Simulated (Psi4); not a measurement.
# BH3O (BH2(OH)) at PBE/def2-TZVP (sweep point 5)

What is the vertical electron affinity of BH3O (BH2(OH)) at PBE/def2-TZVP (sweep point 5)? 

Program for the calculation: Psi4 1.11.

4 further runs of the same task are left out: 4 set aside as unsound or not needed.

### 1 The structure to begin with

BH3O: 5 atoms, total charge 0, spin state singlet. As SMILES, `[H]B([H])O`. The coordinates come from a GFN2-xTB relaxation.

Bond lengths: B1–O4 1.325 Å, B1–H2 1.172 Å, B1–H3 1.182 Å, O4–H5 0.958 Å. Angles: B1–O4–H5 117.9°, H2–B1–O4 115.8°, H3–B1–O4 122.8°, H2–B1–H3 121.4°.

### 2 A single-point energy at PBE/def2-TZVP (sweep point 5)

bh3o.inp reads:

```
memory 1600 mb

molecule m {
  0 1
  B      0.270970     0.302480    -0.108500
  H      1.403550     0.390040    -0.395610
  H     -0.432910     1.251360    -0.080700
  O     -0.159420    -0.918700     0.174490
  H     -1.082200    -1.025180     0.410320
  symmetry c1
}

set globals {
  puream               true
  scf_type             pk
  dft_radial_points    75
  dft_spherical_points 302
}

e = energy("pbe/def2-TZVP")
print_variables()
```

Started as:

```bash
psi4 -n 1 bh3o.inp bh3o.out
```

bh3o.out:

```text
[...]
  Running in c1 symmetry.
[...]
  Nuclear repulsion =   30.808510932835333
[...]
  Multiplicity = 1
[...]
  Nalpha       = 8
  Nbeta        = 8
[...]
    Number of basis functions: 80
[...]
   @RKS iter   1:  -101.57770462438864   -2.81795e-01   9.52744e-03 DIIS/ADIIS
[...]
   @RKS iter   8:  -101.81539879492057   -1.68218e-08   4.89642e-07 DIIS
[...]
    Orbital Energies [Eh]
    ---------------------
    Doubly Occupied:
       1A    -18.783481     2A     -6.511746     3A     -0.960184
       4A     -0.534867     5A     -0.407417     6A     -0.358662
       7A     -0.337749     8A     -0.266031
[...]
  @RKS Final Energy:  -101.81539879492057
   => Energetics <=
    Nuclear Repulsion Energy =             30.8085109328353326
    One-Electron Energy =                -199.1599847335901927
    Two-Electron Energy =                  80.2003609270987567
    DFT Exchange-Correlation Energy =     -13.6642859212644705
    Empirical Dispersion Energy =           0.0000000000000000
    VV10 Nonlocal Energy =                  0.0000000000000000
    Total Energy =                       -101.8153987949205685
[...]
 Multipole Moments:
 ------------------------------------------------------------------------------------
     Multipole            Electronic (a.u.)      Nuclear  (a.u.)        Total (a.u.)
 ------------------------------------------------------------------------------------
 L = 1.  Multiply by 2.5417464519 to convert [e a0] to [Debye]
 Dipole X            :         -0.2572473           -0.3836744           -0.6409217
 Dipole Y            :         -1.0319203            0.9515604           -0.0803599
 Dipole Z            :          0.2182557           -0.0525035            0.1657523
 Magnitude           :                                                    0.6668675
[...]
```

Wall time 3.3 s (1 thread of Intel Xeon 6975P-C (Granite Rapids), shared host); peak memory 0.52 GiB.

### 3 The doublet anion at the same level

job.in reads:

```
memory 1600 mb

molecule molecule1 {
  -1 2
  B      0.270970     0.302480    -0.108500
  H      1.403550     0.390040    -0.395610
  H     -0.432910     1.251360    -0.080700
  O     -0.159420    -0.918700     0.174490
  H     -1.082200    -1.025180     0.410320
  symmetry c1
}

set basis def2-TZVP
set reference uks
set puream true
set scf_type pk
set dft_radial_points 75
set dft_spherical_points 302
set maxiter 150

E, wfn = energy("pbe", return_wfn=True)
print_variables()
```

Started as:

```bash
psi4 -n 1 job.in job.out
```

job.out:

```text
[...]
  Running in c1 symmetry.
[...]
  Nuclear repulsion =   30.808510932835333
[...]
  Multiplicity = 2
[...]
  Nalpha       = 9
  Nbeta        = 8
[...]
    Number of basis functions: 80
[...]
   @UKS iter   1:  -101.25489142072813    4.10184e-02   1.22750e-02 DIIS/ADIIS
[...]
   @UKS iter  10:  -101.75607510745940   -2.88033e-08   5.31997e-07 DIIS
[...]
   @S^2 Observed:                7.520894019E-01
[...]
    Orbital Energies [Eh]
    ---------------------
    Alpha Occupied:
       1A    -18.523061     2A     -6.234780     3A     -0.711402
       4A     -0.289120     5A     -0.160852     6A     -0.112207
       7A     -0.092509     8A     -0.021857     9A      0.162212
    Alpha Virtual:
      10A      0.183100    11A      0.231942    12A      0.254941
      13A      0.284811    14A      0.315659    15A      0.328877
      16A      0.390859    17A      0.515027    18A      0.547065
      19A      0.563016    20A      0.623694    21A      0.647313
      22A      0.649877    23A      0.662618    24A      0.719884
      25A      0.746630    26A      0.859582    27A      0.893114
[...]
  @UKS Final Energy:  -101.75607510745940
   => Energetics <=
    Nuclear Repulsion Energy =             30.8085109328353326
    One-Electron Energy =                -203.1428251124715416
    Two-Electron Energy =                  84.4520143210318963
    DFT Exchange-Correlation Energy =     -13.8737752488550807
    Empirical Dispersion Energy =           0.0000000000000000
    VV10 Nonlocal Energy =                  0.0000000000000000
    Total Energy =                       -101.7560751074593952
[...]
 Multipole Moments:
 ------------------------------------------------------------------------------------
     Multipole            Electronic (a.u.)      Nuclear  (a.u.)        Total (a.u.)
 ------------------------------------------------------------------------------------
 L = 1.  Multiply by 2.5417464519 to convert [e a0] to [Debye]
 Dipole X            :         -0.6936955           -0.3836744           -1.0773699
 Dipole Y            :         -2.3320500            0.9515604           -1.3804896
 Dipole Z            :          0.5086662           -0.0525035            0.4561627
 Magnitude           :                                                    1.8095751
[...]
```

It took 4.8 s on 1 thread of Intel Xeon 6975P-C (Granite Rapids), shared host; peak memory 0.52 GiB.

### 4 Outcome

At PBE/def2-TZVP (sweep point 5):

| quantity | value |
| --- | --- |
| singlet BH3O: total energy | -101.81540 Eh |
| singlet BH3O: dipole moment | 1.70 D |
| singlet BH3O: HOMO energy | -7.24 eV |
| singlet BH3O: LUMO energy | -1.30 eV |
| singlet BH3O: HOMO–LUMO gap | 5.94 eV |
| doublet anion: total energy | -101.75608 Eh |
| doublet anion: HOMO energy (highest over α and β) | 4.41 eV |
| doublet anion: LUMO energy (lowest over α and β) | 4.98 eV |
| doublet anion: ⟨S²⟩ | 0.752 |
| vertical electron affinity (to the doublet anion) | -1.614 eV |

The anion lies 1.61 eV (37 kcal/mol) above the neutral: the electron isn't bound at this level, and such a value depends on the basis. Without diffuse functions anions come out too high. The HOMO (doublet anion) lies at positive energy, 4.41 eV, as semi-local functionals often give for anions; only total energies tell whether the electron is bound.
